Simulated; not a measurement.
Start from `C/C(S)=C/N` and change one atom or group to get `CO/C(S)=C/N`.

PBE0-D4/def2-TZVP geometries, multiplicity 1. Each molecule was computed in one conformer, which needn't be the lowest.

```
                               property  `C/C(S)=C/N`
      LUMO energy (PBE/def2-TZVPP) / eV         -0.61
      HOMO energy (PBE/def2-TZVPP) / eV         -4.82
  LUMO energy (ωB97M-V/def2-TZVPP) / eV          2.22
   HOMO–LUMO gap (PBE0/def2-TZVPP) / eV          6.25
HOMO–LUMO gap (ωB97M-V/def2-TZVPP) / eV         10.29
     HOMO energy (PBE0/def2-TZVPP) / eV         -5.93
```

Question: What does the change do to each property? (An estimate is asked.)

Answer: The calculation gave: 
```
                               property  `CO/C(S)=C/N`  shift
      LUMO energy (PBE/def2-TZVPP) / eV          -0.65  -0.04
      HOMO energy (PBE/def2-TZVPP) / eV          -4.67   0.15
  LUMO energy (ωB97M-V/def2-TZVPP) / eV           2.18  -0.04
   HOMO–LUMO gap (PBE0/def2-TZVPP) / eV           6.09  -0.16
HOMO–LUMO gap (ωB97M-V/def2-TZVPP) / eV          10.15  -0.14
     HOMO energy (PBE0/def2-TZVPP) / eV          -5.82   0.11
```

Positive LUMOs are unbound, so they and the gaps depend on the basis.

Wall-clock times of runs on species here: PBE0-D4/def2-TZVP relaxation (2 runs), 14 to 30 s each. They ran on 2 to 4 threads of AMD EPYC 7R13 or Arm Neoverse V1, plus one NVIDIA H100 GPU for one of the runs. Shared hosts and GPUs; development build.
